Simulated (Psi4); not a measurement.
# CH4BCl (SMILES CBCl), step by step

Wanted: a geometry optimisation (r2SCAN-3c/def2-mTZVPP), then the harmonic vibrations of CH4BCl. 

The results are computed with Psi4 1.11.

## 1. The structure to begin with

The species is CH4BCl (7 atoms), typed as a singlet with charge 0. As SMILES, `CBCl`. Geometry: relaxed at PBE0-D4/def2-TZVP. The run starts from this shape.

Bond lengths: C1–B2 1.548 Å, B2–Cl3 1.750 Å, C1–H4 1.090 Å, C1–H5 1.097 Å, C1–H6 1.097 Å, B2–H7 1.194 Å. Angles: C1–B2–Cl3 121.7°, C1–B2–H7 122.7°, Cl3–B2–H7 115.6°, B2–C1–H4 114.9°, B2–C1–H5 109.5°, B2–C1–H6 108.9°, H4–C1–H5 109.3°, H4–C1–H6 109.0°, H5–C1–H6 104.9°.

## 2. A structure relaxation at r2SCAN-3c/def2-mTZVPP (density fitting) (run 1)

The input, ch4bcl.in:

```
memory 1600 MB

molecule molecule1 {
  0 1
  C     -0.618500     0.323300    -0.126800
  B      0.777600    -0.313900     0.078200
  Cl     0.975400    -1.856900     0.880400
  H     -1.454000    -0.274000     0.237800
  H     -0.767500     0.541800    -1.191000
  H     -0.637600     1.302900     0.367500
  H      1.785800     0.208800    -0.291700
  symmetry c1
}

set {
  reference    rks
  geom_maxiter 60
}

e, wfn = optimize('r2scan-3c', return_wfn=True)
```

Started as:

```console
$ psi4 -i ch4bcl.in -o ch4bcl.out -n 1
```

ch4bcl.out:

```text
Psi4 1.11 release

gradient() will perform analytic gradient computation.

   => Loading Basis Set <=

    Name: DEF2-MTZVPP
    Role: ORBITAL
    Keyword: BASIS

   => R2SCAN3C: Empirical Dispersion <=

        a1 =       0.420000
        a2 =       5.650000
       alp =      16.000000
        s6 =       1.000000
        s8 =       0.000000
        s9 =       2.000000
        ga =       2.000000
        gc =       1.000000
        wf =       6.000000

         ---------------------------------------------------------
                                   SCF
                              RKS Reference
                        1 Threads,   1525 MiB Core
         ---------------------------------------------------------

  ==> Geometry <==

    Molecular point group: c1
    Full point group: C1

    Geometry (in Angstrom), charge = 0, multiplicity = 1:

       Center              X                  Y                   Z               Mass
    ------------   -----------------  -----------------  -----------------  -----------------
         C           -1.169476530914     1.334701497494    -0.598367415031    12.000000000000
         B            0.226623469086     0.697501497494    -0.393367415031    11.009305360000
         CL           0.424423469086    -0.845498502506     0.408832584969    34.968852682000
[... 140 lines left out ...]
   @DF-RKS iter   2:  -524.97219968270576    2.39758e-01   1.13827e-02 ADIIS/DIIS
[... 36 lines left out ...]
    Final Occupation by Irrep:
[... 32 lines left out ...]
 Dipole Z            :          2.3926981           -2.5899779           -0.1972798
[... 285 lines left out ...]
   @DF-RKS iter   3:  -525.54877733268677   -8.02154e-06   3.66556e-06 DIIS
[... 24 lines left out ...]
    Two-Electron Energy =                 317.5893018202619942
[... 124 lines left out ...]
	   Step    Total Energy     Delta E     Max Force     RMS Force      Max Disp      RMS Disp
[... 106 lines left out ...]
   @DF-RKS iter   7:  -525.54878176348643   -3.63798e-12   8.56681e-09 DIIS
[... 38 lines left out ...]
 Dipole X            :          3.4126314           -3.7055397           -0.2929082
[... 206 lines left out ...]
   @DF-RKS iter   1:  -525.54878173694419   -6.86359e-05   4.75101e-06 DIIS
[... 44 lines left out ...]
    One-Electron Energy =                -887.0738957817591199
[... 120 lines left out ...]
	Measures of convergence in internal coordinates in au.
[... 3 lines left out ...]
	----------------------------------------------------------------------------------------------
	   Step    Total Energy     Delta E     Max Force     RMS Force      Max Disp      RMS Disp
	----------------------------------------------------------------------------------------------
	  Convergence Criteria     1.00e-06 *    3.00e-04 *             o    1.20e-03 *             o
	----------------------------------------------------------------------------------------------
	     4    -525.54878185   -8.58e-08 *    1.16e-04 *    6.48e-05 o    3.66e-03      1.74e-03 o  ~
	----------------------------------------------------------------------------------------------

Next Geometry in Ang
	Fragment 1 (Ang)

	    C  -1.1724962911   1.3423940997  -0.6014014764
	    B   0.2268178513   0.7056151547  -0.3968249058
	   Cl   0.4261562074  -0.8523239151   0.4109080220
	    H  -2.0144911854   0.7491757241  -0.2375500990
	    H  -1.3250883846   1.5643227495  -1.6673530168
	    H  -1.1956958108   2.3269115703  -0.1110234590
	    H   1.2303379880   1.2334185117  -0.7683057459

    Final optimized geometry and variables:
    Molecular point group: c1
    Full point group: C1

    Geometry (in Angstrom), charge = 0, multiplicity = 1:

    C           -1.172474185983     1.342258077675    -0.601725478650
    B            0.226629166518     0.704514162842    -0.398594774436
    CL           0.426247419285    -0.851721966402     0.412200209521
    H           -2.014559750138     0.749108573619    -0.237869317319
    H           -1.325510690802     1.565109001676    -1.667383342849
    H           -1.194877643995     2.326275323348    -0.110320017639
    H            1.230086059850     1.233970722050    -0.767857959522

    Psi4 run time: 0:00:59.73

[set-up sections that repeat, and orbital energies of the middle runs, are left out above]
```

The script printed:

```text
Optimizer: Optimization complete!
```

Run time: 62 s. Hardware: 1 thread of AMD EPYC 7R43 (Zen 3), shared host; peak memory 1.1 GiB.

Step by step:

```
step  energy from the first frame kept (eV)  largest force (eV/Å)
   0                                 0.0000                0.3723
   1                                -0.0031                0.0889
   2                                -0.0032                0.0232
   3                                -0.0032                0.0246
```

After the run. Bond lengths: C1–B2 1.551 Å, B2–Cl3 1.766 Å, C1–H4 1.092 Å, C1–H5 1.099 Å, C1–H6 1.100 Å, B2–H7 1.193 Å. Angles: C1–B2–Cl3 121.6°, C1–B2–H7 122.4°, Cl3–B2–H7 116.0°, B2–C1–H4 115.4°, B2–C1–H5 109.6°, B2–C1–H6 109.1°, H4–C1–H5 109.0°, H4–C1–H6 108.7°, H5–C1–H6 104.4°.

## 3. The harmonic vibrations at r2SCAN-3c/def2-mTZVPP (density fitting) (run 2)

The input, ch4bcl.dat:

```
memory 1.6 GB

molecule system {
  C     -0.621498     0.330857    -0.130158
  B      0.777606    -0.306887     0.072973
  Cl     0.977224    -1.863123     0.883768
  H     -1.463583    -0.262293     0.233698
  H     -0.774534     0.553708    -1.195816
  H     -0.643901     1.314874     0.361247
  H      1.781063     0.222569    -0.296291
  symmetry c1
}

set globals {
  t 400.0
  rotational_symmetry_number 1
}

result, w = frequencies("r2scan-3c", return_wfn=True)
```

Started as:

```console
$ psi4 -i ch4bcl.dat -o ch4bcl.out -n 1
```

ch4bcl.out, cut to the lines that bear on the results:

```text
[...]
   @DF-RKS iter   9:  -525.54878185041105   -7.48798e-09   2.61006e-07 DIIS
[...]
   @DF-RKS iter  10:  -525.54878060465967   -2.54545e-10   6.79555e-08 DIIS
[...]
  Total H, Enthalpy at  400.00 [K]                                                     -525.49106133 [Eh]
[...]
  Total G, Gibbs energy at  400.00 [K]                                                 -525.53798399 [Eh]
[...]
```

Standard output:

```text
Warning: used thermodynamics relations inappropriate for low-frequency modes: ['54.0540' '328.1220']
```

Wall time 11 min (1 thread of AMD EPYC 7R43 (Zen 3), shared host); peak memory 1 GiB.

## 4. What came out

| quantity | value |
| --- | --- |
| run 1, r2SCAN-3c/def2-mTZVPP: total energy at the end | -525.54878 Eh |
| run 1, r2SCAN-3c/def2-mTZVPP: dipole moment | 1.48 D |
| run 1, r2SCAN-3c/def2-mTZVPP: HOMO energy | -7.36 eV |
| run 1, r2SCAN-3c/def2-mTZVPP: LUMO energy | -1.83 eV |
| run 1, r2SCAN-3c/def2-mTZVPP: HOMO–LUMO gap | 5.53 eV |
| run 2, r2SCAN-3c/def2-mTZVPP: lowest harmonic wavenumber | 54 cm⁻¹ |
| run 2, r2SCAN-3c/def2-mTZVPP: highest harmonic wavenumber | 3125 cm⁻¹ |
| run 2, r2SCAN-3c/def2-mTZVPP: zero-point energy | 130.1 kJ/mol |
| run 2, r2SCAN-3c/def2-mTZVPP: ideal-gas entropy at 400 K (symmetry number 1 as used) | 73.6 cal/(mol K) |

The optimisation (run 1, r2SCAN-3c/def2-mTZVPP) took 4 steps and changed the energy by -0.003 eV. All 15 modes are real, so the shape is a minimum at this level.
